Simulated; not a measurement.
Input:

Input:
```yaml
crystal:
  periodic: [false, false, false]
  atoms:
    - {symbol: C, position_ang: [-0.00121882, -0.00583875, 0.66227812]}
    - {symbol: C, position_ang: [0.00121882, 0.00583875, -0.66227812]}
    - {symbol: H, position_ang: [0.01665750, 0.91035156, 1.24013365]}
    - {symbol: H, position_ang: [-0.02119201, -0.93207417, 1.22382087]}
    - {symbol: H, position_ang: [0.02119201, 0.93207417, -1.22382087]}
    - {symbol: H, position_ang: [-0.01665750, -0.91035156, -1.24013365]}
basis:
  gaussian:
    orbitals: def2-TZVP
hamiltonian:
  xc: {name: SVWN5}
relax: {f_tol: 0.003, max_steps: 100}
```

**Question.** What final total energy does it print?

**Answer.** -77.85468 Eh (SVWN5/def2-TZVP). The basis has 86 functions.
